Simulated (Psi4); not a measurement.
**UPBE0/def2-SVP run of CH3OSi (SMILES O=C[SiH2])**

We compute a single-point energy of CH3OSi. 

The results are computed with Psi4 1.11.

**1. The structure to begin with**

The species is CH3OSi (6 atoms), typed as a doublet with charge 0. As SMILES, `O=C[SiH2]`. Geometry: a GFN2-xTB relaxation, a rough one for these elements and not checked as a minimum.

Bond lengths: O1–C2 1.230 Å, C2–Si3 1.846 Å, C2–H4 1.110 Å, Si3–H5 1.452 Å, Si3–H6 1.448 Å. Angles: O1–C2–Si3 124.1°, O1–C2–H4 119.3°, Si3–C2–H4 116.7°, C2–Si3–H5 118.9°, C2–Si3–H6 122.6°, H5–Si3–H6 118.6°.

**2. A single-point energy at UPBE0/def2-SVP**

job.inp

```
memory 1.6 GB

molecule m {
  0 2
  O     -0.405500    -1.673820     0.915670
  C     -0.242670    -0.939410    -0.057320
  Si     0.219510     0.844060     0.059210
  H     -0.377500    -1.353030    -1.078150
  H      0.382310     1.607150    -1.165410
  H      0.423850     1.515060     1.325990
  symmetry c1
}

set {
  reference            uks
  puream               true
  e_convergence        1e-09
  d_convergence        1e-08
  scf_type             pk
  dft_radial_points    99
  dft_spherical_points 590
  maxiter              200
}

result, w = energy("pbe0/def2-SVP", return_wfn=True)
oeprop(w, "DIPOLE", "QUADRUPOLE", "LOWDIN_CHARGES")
```

Command:

```bash
$ psi4 -n 1 job.inp job.out
```

job.out:

```text
Psi4 1.11 release

   => Loading Basis Set <=

    Name: DEF2-SVP
    Role: ORBITAL
    Keyword: BASIS

         ---------------------------------------------------------
                                   SCF
                              UKS Reference
                        1 Threads,   1525 MiB Core
         ---------------------------------------------------------

  ==> Geometry <==

    Molecular point group: c1
    Full point group: C1

    Geometry (in Angstrom), charge = 0, multiplicity = 2:

       Center              X                  Y                   Z               Mass
    ------------   -----------------  -----------------  -----------------  -----------------
         O           -0.357619106468    -1.459425022721     0.666667397615    15.994914619570
         C           -0.194789106468    -0.725015022721    -0.306322602385    12.000000000000
         SI           0.267390893532     1.058454977279    -0.189792602385    27.976926534650
         H           -0.329619106468    -1.138635022721    -1.327152602385     1.007825032230
         H            0.430190893532     1.821544977279    -1.414412602385     1.007825032230
         H            0.471730893532     1.729454977279     1.076987397615     1.007825032230

  Running in c1 symmetry.

[... 129 lines left out ...]
   @UKS iter SAD:  -403.61169631692860   -4.03612e+02   0.00000e+00
[... 3 lines left out ...]
   @UKS iter   4:  -404.09883468132057   -1.44955e-02   2.56501e-03 ADIIS/DIIS
[... 3 lines left out ...]
   @UKS iter   8:  -404.11050686012715   -1.40773e-05   2.01194e-05 DIIS
[... 3 lines left out ...]
   @UKS iter  12:  -404.11051209572940   -7.62321e-09   3.13898e-07 DIIS
[... 11 lines left out ...]
   @Spin Contamination Metric:   1.422202906E-02
[... 3 lines left out ...]
   @S   Observed:                5.000000000E-01
[... 50 lines left out ...]
    One-Electron Energy =                -735.0998670905765948
[... 3 lines left out ...]
    VV10 Nonlocal Energy =                  0.0000000000000000
[... 26 lines left out ...]
 Dipole Z            :          0.9474764           -1.5614253           -0.6139489
[... 9 lines left out ...]
 Multipole Moments:

 ------------------------------------------------------------------------------------
     Multipole            Electronic (a.u.)      Nuclear  (a.u.)        Total (a.u.)
 ------------------------------------------------------------------------------------

 L = 1.  Multiply by 2.5417464519 to convert [e a0] to [Debye]
 Dipole X            :         -0.3426863            0.5406274            0.1979411
 Dipole Y            :         -1.4426050            2.2775816            0.8349766
 Dipole Z            :          0.9474764           -1.5614253           -0.6139489
 Magnitude           :                                                    1.0551302

 L = 2.  Multiply by 1.3450342976 to convert [e a0^2] to [Debye ang]
 Quadrupole XX       :        -28.8706676            9.8847133          -18.9859543
 Quadrupole XY       :        -39.4732280           39.1380089           -0.3352191
 Quadrupole XZ       :          7.3474458           -6.8662359            0.4812099
[... 5 lines of this table left out ...]
 Traceless ZZ        :         32.7046200          -32.3324681            0.3721519

 ------------------------------------------------------------------------------------
  Lowdin Charges: (a.u.)
   Center  Symbol    Alpha    Beta     Spin     Total
       1     O     4.18858  3.96843  0.22015 -0.15702
       2     C     3.01660  3.05467 -0.03808 -0.07127
       3    SI     7.24493  6.39508  0.84986  0.35999
       4     H     0.49767  0.50141 -0.00374  0.00091
       5     H     0.52883  0.54294 -0.01411 -0.07177
       6     H     0.52338  0.53746 -0.01408 -0.06084

  Total alpha = 16.00000, Total beta = 15.00000, Total charge = -0.00000

    Psi4 run time: 0:00:14.32
```

Wall time 16 s (1 thread of Intel Xeon Platinum 8375C at 2.90GHz (Ice Lake), shared host); peak memory 0.74 GiB.

**3. Results**

At UPBE0/def2-SVP:

| quantity | value |
| --- | --- |
| total energy | -404.11051 Eh |
| dipole moment | 2.68 D |
| HOMO energy (highest over α and β) | -6.22 eV |
| LUMO energy (lowest over α and β) | -2.97 eV |
| ⟨S²⟩ | 0.764 |
